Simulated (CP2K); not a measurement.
# C3H5FO (SMILES CC1(F)CO1): GFN1-xTB

What is the energy difference between two shapes of C3H5FO at GFN1-xTB? 

The calculation is run with CP2K 2026.2.

3 further runs of the same task are left out: 1 that didn't finish, 2 set aside as unsound or not needed.

## (1) The structure to begin with

The species is C3H5FO (10 atoms), meant as a singlet with charge 0. As SMILES, `CC1(F)CO1`. The shape is that of a GFN2-xTB optimisation.

Bond lengths: C1–C2 1.501 Å, C2–F3 1.369 Å, C2–C4 1.463 Å, C2–O5 1.369 Å, C4–O5 1.414 Å, C1–H6 1.086 Å, C1–H7 1.087 Å, C1–H8 1.087 Å, C4–H9 1.082 Å, C4–H10 1.082 Å. Some angles: C1–C2–F3 111.6°, C1–C2–C4 125.3°, C1–C2–O5 121.1°, F3–C2–C4 115.6°, F3–C2–O5 114.1°, C4–C2–O5 59.8°, C2–C4–O5 56.8°, C2–O5–C4 63.4°, C2–C1–H6 109.6°, C2–C1–H7 109.5°.

## (2) Energy and forces at GFN1-xTB

molecule.pdb reads:

```
HETATM    1 C    MOL A   1      -0.835  -0.963   0.009  1.00  0.00           C
HETATM    2 C    MOL A   1       0.276  -0.032  -0.382  1.00  0.00           C
HETATM    3 F    MOL A   1       1.264  -0.685  -1.069  1.00  0.00           F
HETATM    4 C    MOL A   1       0.705   1.139   0.383  1.00  0.00           C
HETATM    5 O    MOL A   1       0.012   1.229  -0.846  1.00  0.00           O
HETATM    6 H    MOL A   1      -1.624  -0.403   0.502  1.00  0.00           H
HETATM    7 H    MOL A   1      -0.450  -1.727   0.680  1.00  0.00           H
HETATM    8 H    MOL A   1      -1.237  -1.441  -0.881  1.00  0.00           H
HETATM    9 H    MOL A   1       0.145   1.446   1.257  1.00  0.00           H
HETATM   10 H    MOL A   1       1.745   1.437   0.347  1.00  0.00           H
END
```

mol.inp reads:

```
&global
  project mol
  run_type ENERGY_FORCE
  print_level MEDIUM
&end global

&force_eval
  method QS
  &dft
    &qs
      method XTB
      eps_default 1.0E-10
      &xtb
        gfn_type 1
        check_atomic_charges F
      &end xtb
    &end qs
    &poisson
      periodic NONE
      poisson_solver ANALYTIC
    &end poisson
    &scf
      scf_guess ATOMIC
      eps_scf 1.0E-07
      max_scf 40
      &ot
        minimizer DIIS
        preconditioner FULL_ALL
      &end ot
      &outer_scf
        eps_scf 1.0E-07
        max_scf 10
      &end outer_scf
    &end scf
    &print
      &moments
        periodic F
        reference COM
        max_moment 1
      &end moments
      &mo_cubes
        nlumo 3
        nhomo -1
        write_cube F
      &end mo_cubes
      &hirshfeld OFF
      &end hirshfeld
    &end print
  &end dft
  &subsys
    &cell
      abc 13.4 13.2 12.3
      periodic NONE
    &end cell
    &topology
      coord_file_name molecule.pdb
      coord_file_format PDB
      conn_file_format OFF
      &center_coordinates
      &end center_coordinates
    &end topology
  &end subsys
  &print
    &forces ON
    &end forces
  &end print
&end force_eval
```

Started as:

```bash
OMP_NUM_THREADS=1 cp2k.psmp mol.inp > mol.out
```

Log:

```text
CP2K| version string:                                       CP2K version 2026.2
[...]
 GLOBAL| Method name                                                        CP2K
[...]
 GLOBAL| Run type                                                   ENERGY_FORCE
[...]
                             - Atoms:                                         10
[...]
                             - Spherical basis functions:                     30
[...]
 Number of electrons:                                                         30
[...]
     1 OT DIIS     0.15E+00    0.0     0.11468321       -18.6612963591 -1.87E+01
[...]
    14 OT DIIS     0.15E+00    0.0     0.00000005       -18.8611644235 -9.81E-13
  *** SCF run converged in    14 steps ***
[...]
 TB_DIPOLE| Moment [Debye]         -0.73160977      -0.84077971       3.01229035
 TB_DIPOLE| Derivative [a.u.]       0.00000000       0.00000000       0.00000000
[...]
 ENERGY| Total FORCE_EVAL ( QS ) energy [hartree]            -18.861164423519114
 FORCES| Atomic forces [hartree/bohr]
 FORCES|   Atom     x               y               z               |f|
 FORCES|      1  7.24171731E-04  6.07715726E-05 -2.78471639E-03   2.87797902E-03
 FORCES|      2  7.60142487E-03  2.28974254E-03  1.42261685E-04   7.94007678E-03
 FORCES|      3 -5.87220476E-03  2.37549673E-03  3.75918996E-03   7.36595429E-03
 FORCES|      4  8.07985154E-04 -5.75354588E-03 -2.00093354E-03   6.14490564E-03
 FORCES|      5 -3.03316334E-03 -1.75632680E-03 -1.30149481E-03   3.73880361E-03
 FORCES|      6 -6.90730575E-04  6.96306321E-04  5.93492784E-04   1.14637904E-03
 FORCES|      7  1.58198900E-04 -7.08978306E-04  6.38442577E-04   9.67101884E-04
 FORCES|      8 -6.52025654E-04 -7.48002350E-04 -1.10688895E-03   1.48655579E-03
 FORCES|      9 -1.28533733E-03  2.01466628E-03  2.28164241E-03   3.30406785E-03
 FORCES|     10  2.24168101E-03  1.52986990E-03 -2.20995724E-04   2.72295331E-03
 FORCES| Sum    -2.74519990E-16 -3.25260652E-18  9.45424294E-17
 FORCES| Total atomic force                                       2.90361973E-16
[...]
```

Wall time 0.46 s (1 thread of Arm Neoverse V1, shared host).

## (3) The distorted shape at the same level

molecule.pdb reads:

```
HETATM    1 C    MOL A   1      -0.670  -0.910  -0.093  1.00  0.00           C
HETATM    2 C    MOL A   1       0.263  -0.024  -0.397  1.00  0.00           C
HETATM    3 F    MOL A   1       1.306  -0.690  -1.084  1.00  0.00           F
HETATM    4 C    MOL A   1       0.682   1.194   0.331  1.00  0.00           C
HETATM    5 O    MOL A   1       0.008   1.324  -0.737  1.00  0.00           O
HETATM    6 H    MOL A   1      -1.738  -0.432   0.468  1.00  0.00           H
HETATM    7 H    MOL A   1      -0.447  -1.736   0.483  1.00  0.00           H
HETATM    8 H    MOL A   1      -1.166  -1.546  -0.868  1.00  0.00           H
HETATM    9 H    MOL A   1       0.173   1.449   1.153  1.00  0.00           H
HETATM   10 H    MOL A   1       1.837   1.447   0.289  1.00  0.00           H
END
```

calc.inp reads:

```
&GLOBAL
  PROJECT calc
  RUN_TYPE ENERGY_FORCE
  PRINT_LEVEL MEDIUM
&END
&FORCE_EVAL
  METHOD QS
  &DFT
    ! Quickstep
    &QS
      METHOD XTB
      EPS_DEFAULT 1.0E-10
      &XTB
        GFN_TYPE 1
        CHECK_ATOMIC_CHARGES F
      &END
    &END
    &POISSON
      PERIODIC NONE
      POISSON_SOLVER ANALYTIC
    &END
    ! self-consistent field
    &SCF
      SCF_GUESS ATOMIC
      EPS_SCF 1.0E-07
      MAX_SCF 40
      &OT
        MINIMIZER DIIS
        PRECONDITIONER FULL_ALL
      &END
      &OUTER_SCF
        EPS_SCF 1.0E-07
        MAX_SCF 10
      &END
    &END
    ! extra output
    &PRINT
      &MOMENTS
        PERIODIC F
        REFERENCE COM
        MAX_MOMENT 1
      &END
      &MO_CUBES
        NLUMO 3
        NHOMO -1
        WRITE_CUBE F
      &END
      &HIRSHFELD OFF
      &END
    &END
  &END
  ! structure
  &SUBSYS
    ! vacuum box
    &CELL
      ABC 13.6 13.2 12.2
      PERIODIC NONE
    &END
    &TOPOLOGY
      COORD_FILE_NAME molecule.pdb
      COORD_FILE_FORMAT PDB
      CONN_FILE_FORMAT OFF
      &CENTER_COORDINATES
      &END
    &END
  &END
  ! extra output
  &PRINT
    &FORCES ON
    &END
  &END
&END
```

Started as:

```bash
OMP_NUM_THREADS=1 cp2k.psmp -i calc.inp > calc.out 2>&1
```

Log:

```text
CP2K| version string:                                       CP2K version 2026.2
[...]
 GLOBAL| Method name                                                        CP2K
[...]
 GLOBAL| Run type                                                   ENERGY_FORCE
[...]
                             - Atoms:                                         10
[...]
                             - Spherical basis functions:                     30
[...]
 Number of electrons:                                                         30
[...]
     1 OT DIIS     0.15E+00    0.0     0.11171382       -18.5886345945 -1.86E+01
[...]
    14 OT DIIS     0.15E+00    0.0     0.00000006       -18.7760587790 -1.32E-12
  *** SCF run converged in    14 steps ***
[...]
 TB_DIPOLE| Moment [Debye]         -1.05132310      -0.98505370       2.77317126
 TB_DIPOLE| Derivative [a.u.]       0.00000000       0.00000000       0.00000000
[...]
 ENERGY| Total FORCE_EVAL ( QS ) energy [hartree]            -18.776058779004014
 FORCES| Atomic forces [hartree/bohr]
 FORCES|   Atom     x               y               z               |f|
 FORCES|      1 -2.04818121E-01 -7.05458572E-02  3.48275647E-02   2.19408614E-01
 FORCES|      2  1.16366354E-01  1.05594199E-01 -2.93932792E-02   1.59860026E-01
 FORCES|      3 -1.36858274E-02  2.20828998E-02  3.69374304E-03   2.62411903E-02
 FORCES|      4  1.31413531E-01 -3.74961538E-02  4.44023643E-02   1.43690805E-01
 FORCES|      5 -6.12171742E-02 -1.31335590E-02 -1.32597128E-01   1.46635709E-01
 FORCES|      6  6.25573576E-02 -1.84823093E-02 -2.81433644E-02   7.10427175E-02
 FORCES|      7  2.73585413E-02 -2.49836835E-02  4.27993264E-02   5.66079196E-02
 FORCES|      8  7.78485511E-03  2.31482874E-02 -1.43758060E-02   2.83392127E-02
 FORCES|      9 -2.69105558E-02  1.96817786E-02  7.48054094E-02   8.18987161E-02
 FORCES|     10 -3.88489599E-02 -5.86560222E-03  3.98117016E-03   3.94904633E-02
 FORCES| Sum     3.12250226E-16 -1.27502175E-16 -2.42861287E-16
 FORCES| Total atomic force                                       4.15618350E-16
[...]
```

Run time: 0.47 s. Hardware: 1 thread of Arm Neoverse V1, shared host.

## (4) Outcome

Level: GFN1-xTB.

| quantity | value |
| --- | --- |
| first shape: total energy | -18.86116 Eh |
| first shape: dipole moment (from atomic charges alone) | 3.21 D |
| first shape: HOMO energy | -12.88 eV |
| first shape: dispersion energy | -6.37 kJ/mol |
| first shape: largest force on an atom | 0.408 eV/Å |
| distorted shape: total energy | -18.77606 Eh |
| distorted shape: dipole moment (from atomic charges alone) | 3.13 D |
| distorted shape: HOMO energy | -12.33 eV |
| distorted shape: dispersion energy | -6.38 kJ/mol |
| distorted shape: largest force on an atom | 11.282 eV/Å |
| energy change with the atoms displaced | 2.316 eV |

With the atoms displaced the energy rises by 2.32 eV (223 kJ/mol). The first shape isn't relaxed at this level, so the change isn't measured from a minimum. The largest force (first shape) is 0.41 eV/Å: the shape isn't a stationary point for this species at this level. The dipole (first shape) comes from point charges on the atoms alone, without atomic dipoles, so it is partial. The dipole (distorted shape) comes from point charges on the atoms alone, without atomic dipoles, so it is partial.
